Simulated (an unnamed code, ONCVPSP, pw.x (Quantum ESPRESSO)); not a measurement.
From atom to crystal: ONCV potential for radium

Ra (Z = 88), optimised norm-conserving Vanderbilt (ONCV), made with ONCVPSP 4.0.1.1 (patched build) (PBEsol, scalar-relativistic). Core [Xe] 4f14 5d10, reference 6s2 6p6 7s2. Waves: 6s+7s: rc 2.75 bohr, ncon 3, nbas 6, qcut 3.6 1/bohr, 2 projectors; 6p: rc 3.40 bohr, ncon 4, nbas 8, qcut 5 1/bohr, 1 projector; d scattering state at 0.06 Ha: rc 3.10 bohr, ncon 4, nbas 7, qcut 2.7 1/bohr, 2 projectors, debl 3.5 Ha; f scattering state at 0.05 Ha: rc 2.85 bohr, ncon 4, nbas 8, qcut 4.3 1/bohr, 2 projectors, debl 2.1 Ha. Local part: polynomial inside 2.55 bohr (lpopt 5, dvloc0 4 Ha). Core correction: none.

In the d channel the program set the typed energies aside and used 0.050, 3.550 Ha.

Crystal test: fcc Ra in pw.x 7.5, no spin, 9³ k-points, Fermi–Dirac smearing 0.01 Ry, cutoffs 35/140 Ry. The reference is all-electron LAPW (unnamed code) with the same functional, mesh and smearing; V0 and B0 come from Birch–Murnaghan fits to the pressures at five volumes. Errors are pseudo minus all-electron; Δ is the rms difference of the E(V) curves that follow from these fits, minima aligned, over ±6 % about the mean V0. Mesh and smearing are coarse, so the numbers serve the comparison and aren't converged zero-temperature values; the lattice is a test structure that the element need not adopt.

```csv
V (Å³/atom),P all-electron (GPa),P pseudo (GPa)
64.820,0.04,0.05
66.526,-0.15,-0.15
68.232,-0.33,-0.33
69.938,-0.50,-0.49
71.644,-0.64,-0.64
```

All-electron: a0 = 6.389 Å (V0 = 65.19 Å³/atom), B0 = 7.8 GPa.

Pseudopotential: mean pressure error (GPa): +0.00; a0 (Å): 6.390; a0 error (%): +0.02; B0 error (%): -0.3; Δ (meV/atom): 0.1.

Problem. At the middle volume, how do free energy and pressure move when the wave cutoff is lowered (ecutrho kept at four times it)?

Solution.

```json
{"cutoff (Ry)": "16", "shift of F (meV/atom)": "+4.4", "shift of P (GPa)": "-0.04"}
{"cutoff (Ry)": "21", "shift of F (meV/atom)": "+1.6", "shift of P (GPa)": "-0.00"}
{"cutoff (Ry)": "28", "shift of F (meV/atom)": "+0.5", "shift of P (GPa)": "-0.00"}
```

Input at the middle volume:

```
&control
  calculation='scf', prefix='x', pseudo_dir='./', outdir='./tmp', tstress=.true., disk_io='none'
/
&system
  ibrav=0, nat=1, ntyp=1, ecutwfc=35, ecutrho=140, nbnd=12,
  occupations='smearing', smearing='fd', degauss=0.01
/
&electrons
  conv_thr=1e-09, mixing_beta=0.4, electron_maxstep=70
/
ATOMIC_SPECIES
Ra 1.0 Ra.UPF
CELL_PARAMETERS angstrom
  0.00000000 3.24329188 3.24329188
  3.24329188 0.00000000 3.24329188
  3.24329188 3.24329188 0.00000000
ATOMIC_POSITIONS crystal
Ra 0.0000 0.0000 0.0000
K_POINTS automatic
9 9 9 0 0 0
```

```bash
pw.x < Ra.scf.in > Ra.scf.out
```

Lines of the output:

```
Message from routine setup:
     using ibrav=0 with symmetry is DISCOURAGED, use correct ibrav instead
     lattice parameter (alat)  =       8.6676  a.u.
     unit-cell volume          =     460.4524 (a.u.)^3
     number of electrons       =        10.00
     number of Kohn-Sham states=           12
     kinetic-energy cutoff     =      35.0000  Ry
     charge density cutoff     =     140.0000  Ry
     scf convergence threshold =      1.0E-09
     Exchange-correlation= PBESOL
     number of k points=    35  Fermi-Dirac smearing, width (Ry)=  0.0100
     iteration #  1     ecut=    35.00 Ry     beta= 0.40
     c_bands:  1 eigenvalues not converged
     c_bands:  1 eigenvalues not converged
     c_bands:  1 eigenvalues not converged
     c_bands:  1 eigenvalues not converged
     c_bands:  1 eigenvalues not converged
     total energy              =     -49.13554631 Ry
     estimated scf accuracy    <       0.00145588 Ry
     iteration #  2     ecut=    35.00 Ry     beta= 0.40
     total energy              =     -49.13556448 Ry
     estimated scf accuracy    <       0.00026214 Ry
     iteration #  3     ecut=    35.00 Ry     beta= 0.40
     c_bands:  1 eigenvalues not converged
     total energy              =     -49.13560758 Ry
     estimated scf accuracy    <       0.00001451 Ry
     iteration #  4     ecut=    35.00 Ry     beta= 0.40
     total energy              =     -49.13560924 Ry
     estimated scf accuracy    <       0.00000014 Ry
     iteration #  5     ecut=    35.00 Ry     beta= 0.40
     total energy              =     -49.13560944 Ry
     estimated scf accuracy    <       0.00000002 Ry
     iteration #  6     ecut=    35.00 Ry     beta= 0.40
     the Fermi energy is     5.9614 ev
!    total energy              =     -49.13560944 Ry
     estimated scf accuracy    <          7.7E-10 Ry
     smearing contrib. (-TS)   =      -0.00588299 Ry
     The total energy is F=E-TS. E is the sum of the following terms:
     one-electron contribution =     -12.83295456 Ry
     hartree contribution      =       7.91789084 Ry
     xc contribution           =      -6.81123716 Ry
     ewald contribution        =     -37.40342557 Ry
     convergence has been achieved in   6 iterations
          total   stress  (Ry/bohr**3)                   (kbar)     P=       -3.30
     Message from routine punch:
     Nothing written, as per user request (disk_io='none')
```

The run at the middle volume (35 k-points, 6 iterations) took about 22 s on one core of a shared host (Neoverse-N1, 64 threads, 124 GiB, load 58).
